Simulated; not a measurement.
**doublet C2H4O−: levels of theory compared**

Aim: a comparison of 6 runs (UHF/3-21G, U-r2SCAN/def2-SVPD, UBHLYP/def2-SVPD, UHSE06/def2-SVPD, UPBE-QIDH/def2-SVPD, UCCSD/def2-SVPD) of doublet C2H4O−. 

Program for the calculation: unnamed code.

### 1 The structure to begin with

C2H4O−: 7 atoms, total charge -1, spin state doublet. SMILES of the parent species: `C1CO1`. Geometry: relaxed at PBE0-D4/def2-TZVP. That shape belongs to the parent species and isn't relaxed for this state.

Bond lengths: C1–C2 1.458 Å, C1–O3 1.416 Å, C2–O3 1.416 Å, C1–H4 1.087 Å, C1–H5 1.087 Å, C2–H6 1.087 Å, C2–H7 1.087 Å. Some angles: C1–C2–O3 59.0°, C2–C1–O3 59.0°, C1–O3–C2 62.0°, C1–C2–H6 119.5°, C1–C2–H7 119.5°, O3–C2–H6 115.3°, O3–C2–H7 115.3°, C2–C1–H4 119.5°, C2–C1–H5 119.5°, O3–C1–H4 115.3°.

### 2 The energy at UHF/3-21G (run 1)

in.yaml reads:

```yaml
crystal:
  periodic: [false, false, false]
  atoms:
    - {symbol: C, position_ang: [-0.604500, -0.272900, -0.303700]}
    - {symbol: C, position_ang: [0.650000, 0.164200, 0.297000]}
    - {symbol: O, position_ang: [-0.339900, 1.100600, -0.086300]}
    - {symbol: H, position_ang: [-0.619200, -0.584700, -1.344900]}
    - {symbol: H, position_ang: [-1.378400, -0.703100, 0.326900]}
    - {symbol: H, position_ang: [0.797000, 0.054800, 1.368500]}
    - {symbol: H, position_ang: [1.556200, 0.173200, -0.303300]}
basis:
  gaussian: {orbitals: 3-21G.json}
total_charge: -1
magnetization: {spin_polarized: true, initial_magnetization: 1}
hamiltonian: {xc: hf}
accuracy: high
output: {orbitals: {seedname: orbitals}}
```

The basis set 3-21G is read from a file made from the Basis Set Exchange's data (not shown).

Started as:

```sh
$ dft run in.yaml --threads 1 --pin off --max-ram 3480MiB --events-out events.jsonl --progress --plain --runs-dir runs
```

Standard output:

```text
Warning: RAYON_NUM_THREADS=1 ignored (pool sized by the plan → 1); use --threads N
Functional definition: HF
  name "HF"
  exchange = exact_x
  correlation = 0
789 factors; integrals over basis functions are off by at most 5.3e-9 eV
mean field evaluation 1: about -4126.6455 eV, gradient 1.7e1 eV
mean field evaluation 2: about -4127.1928 eV, gradient 1.7e1 eV
mean field evaluation 4: about -4128.7866 eV, gradient 1.5e0 eV
mean field evaluation 8: about -4128.8434 eV, gradient 2.6e-1 eV
mean field evaluation 16: about -4128.8506 eV, gradient 1.8e-2 eV
mean field evaluation 32: about -4128.9423 eV, gradient 3.5e-1 eV
mean field evaluation 64: about -4128.9756 eV, gradient 1.3e-1 eV
mean field evaluation 96: about -4128.9603 eV, gradient 2.2e-1 eV
mean field evaluation 128: about -4128.9329 eV, gradient 1.4e-1 eV
mean field evaluation 160: about -4128.9324 eV, gradient 7.0e-1 eV
mean field evaluation 192: about -4127.8578 eV, gradient 6.8e-1 eV
mean field evaluation 224: about -4127.8038 eV, gradient 2.1e0 eV
mean field evaluation 256: about -4128.9303 eV, gradient 9.2e-1 eV
mean field evaluation 288: about -4128.0495 eV, gradient 6.7e0 eV
mean field evaluation 320: about -4128.8506 eV, gradient 9.2e-5 eV
mean field evaluation 352: about -4128.8506 eV, gradient 8.2e-8 eV
mean field -4129.03548109 eV, -151.7392551694 hartree, gradient 9.3e-9 eV, S^2 0.771341; 3 other end points of the search recorded, 0 dependent functions left out
reference -4129.03548109 eV, -151.7392551694 hartree; 13, 12 occupied and 22, 23 virtual orbitals, 789 factors
Total energy: -4129.03548109 eV, -151.7392551694 hartree
```

Run time: 1.8 s. Hardware: 1 thread of Arm Neoverse V1, shared host; peak memory 0.09 GiB.

### 3 A single-point energy at U-r2SCAN/def2-SVPD (run 2)

input.yaml reads:

```yaml
crystal:
  periodic: [false, false, false]
  atoms:
    - {symbol: C, position_ang: [-0.604500, -0.272900, -0.303700]}
    - {symbol: C, position_ang: [0.650000, 0.164200, 0.297000]}
    - {symbol: O, position_ang: [-0.339900, 1.100600, -0.086300]}
    - {symbol: H, position_ang: [-0.619200, -0.584700, -1.344900]}
    - {symbol: H, position_ang: [-1.378400, -0.703100, 0.326900]}
    - {symbol: H, position_ang: [0.797000, 0.054800, 1.368500]}
    - {symbol: H, position_ang: [1.556200, 0.173200, -0.303300]}
basis:
  gaussian: {orbitals: def2-SVPD}
total_charge: -1
magnetization: {spin_polarized: true, initial_magnetization: 1}
hamiltonian: {xc: {name: r2SCAN}}
accuracy: high
output: {orbitals: {seedname: orbitals}}
```

Started as:

```sh
$ dft run input.yaml --threads 1 --pin off --max-ram 3480MiB --events-out events.jsonl --progress --plain --runs-dir runs
```

Standard output:

```text
Warning: RAYON_NUM_THREADS=1 ignored (pool sized by the plan → 1); use --threads N
Functional definition: r2SCAN
  name "r2SCAN"
  parameter k0 = 0.174
  parameter k1 = 0.065
  parameter a1 = 4.9479
  exchange = r2scan_x(k0 = k0, k1 = k1, a1 = a1)
  correlation = r2scan_c
1927 factors; integrals over basis functions are off by at most 3.1e-9 eV
mean field evaluation 1: about -4175.8545 eV, gradient 1.7e1 eV
mean field evaluation 2: about -4173.6462 eV, gradient 3.2e1 eV
mean field evaluation 4: about -4177.4076 eV, gradient 9.0e-1 eV
mean field evaluation 8: about -4177.4233 eV, gradient 2.1e-2 eV
mean field evaluation 16: about -4177.4233 eV, gradient 6.5e-5 eV
mean field evaluation 32: about -4177.0820 eV, gradient 3.1e0 eV
mean field -4177.42334343 eV, -153.5174763119 hartree, gradient 7.3e-8 eV, S^2 0.750776; 6 other end points of the search recorded, 0 dependent functions left out
reference -4177.42334693 eV, -153.5174764403 hartree; 13, 12 occupied and 82, 83 virtual orbitals, 1927 factors
Total energy: -4177.42334693 eV, -153.5174764403 hartree
```

Wall time 49 s (1 thread of Arm Neoverse V1, shared host); peak memory 0.4 GiB.

Runs 3 to 5 aren't shown in full; the table further down has their settings and results.

### 4 A single-point energy at UCCSD/def2-SVPD (run 6)

molecule.yaml reads:

```yaml
basis:
  gaussian: {orbitals: def2-SVPD}
crystal:
  periodic: [false, false, false]
  atoms:
    - {symbol: C, position_ang: [-0.604500, -0.272900, -0.303700]}
    - {symbol: C, position_ang: [0.650000, 0.164200, 0.297000]}
    - {symbol: O, position_ang: [-0.339900, 1.100600, -0.086300]}
    - {symbol: H, position_ang: [-0.619200, -0.584700, -1.344900]}
    - {symbol: H, position_ang: [-1.378400, -0.703100, 0.326900]}
    - {symbol: H, position_ang: [0.797000, 0.054800, 1.368500]}
    - {symbol: H, position_ang: [1.556200, 0.173200, -0.303300]}
total_charge: -1
magnetization: {spin_polarized: true, initial_magnetization: 1}
correlation: {method: ccsd, frozen_orbitals: {C: 1, H: 0, O: 1}}
accuracy: high
scf: {omitted_lower_state_checks: [cluster_reference, increment]}
```

Started as:

```sh
$ dft run molecule.yaml --threads 1 --pin off --max-ram 3480MiB --events-out events.jsonl --progress --plain --runs-dir runs
```

Standard output, shortened:

```text
Warning: RAYON_NUM_THREADS=1 ignored (pool sized by the plan → 1); use --threads N
Functional definition: HF
  name "HF"
[...]
1927 factors; integrals over basis functions are off by at most 3.1e-9 eV
[...]
mean field -4154.12996418 eV, -152.6614604132 hartree, gradient 2.6e-8 eV, S^2 0.750639; 6 other end points of the search recorded, 0 dependent functions left out
3 core orbitals not correlated: weight in the atoms' cores, before any rotation towards them, 1.000 or more for the frozen orbitals, at most 0.000 for the correlated occupied ones
reference -4154.12996418 eV, -152.6614604132 hartree; 10, 9 occupied and 82, 83 virtual orbitals, 1927 factors
second order -13.42478030 eV of doubles, -0.00000000 eV of singles
cycle   1  -13.66086807 eV  change   -2.4e-1 eV  update   9.4e-2
[...]
cycle  27  -14.13197542 eV  change   4.4e-10 eV  update   1.2e-9
Total energy: -4168.26193960 eV, -153.1808009308 hartree
Checks for a lower state left out: cluster_reference, increment
```

Run time: 59 s. Hardware: 1 thread of Arm Neoverse V1, shared host; peak memory 1.3 GiB.

### 5 Overview of the runs

| run | level | frozen core orbitals | energy (Eh) | HOMO energy (eV) | LUMO energy (eV) | ⟨S²⟩ | wall time |
| --- | --- | --- | --- | --- | --- | --- | --- |
| 1 | UHF/3-21G | – | -151.739255 | 6.04 | 13.88 | 0.771 | 1.8 s |
| 2 | U-r2SCAN/def2-SVPD | – | -153.517476 | 3.60 | 4.25 | 0.751 | 49 s |
| 3 | UBHLYP/def2-SVPD | – | -153.507992 | 3.12 | 5.24 | 0.750 | 12 s |
| 4 | UHSE06/def2-SVPD | – | -153.426018 | 3.58 | 4.28 | 0.750 | 36 s |
| 5 | UPBE-QIDH/def2-SVPD | 3 | -153.367802 | 2.80 | 5.55 | 0.750 | 29 s |
| 6 | UCCSD/def2-SVPD | 3 | -153.180801 | – | – | 0.751 | 59 s |

### 6 Summary of results

| quantity | value |
| --- | --- |
| run 6: total energy | -153.18080 Eh |
| run 6: correlation energy (3 core orbitals frozen) | -519.3 mEh |
| run 6: ⟨S²⟩ of the reference determinant | 0.751 |
| run 6: T1 diagnostic | 0.016 |

In words: Totals of different functionals can't be ranked against each other. In runs 1, 2, 3, 4, 5 the HOMO lies above zero, so the outermost electron may be held by the basis alone. All runs together took 3.1 min, the longest 59 s.
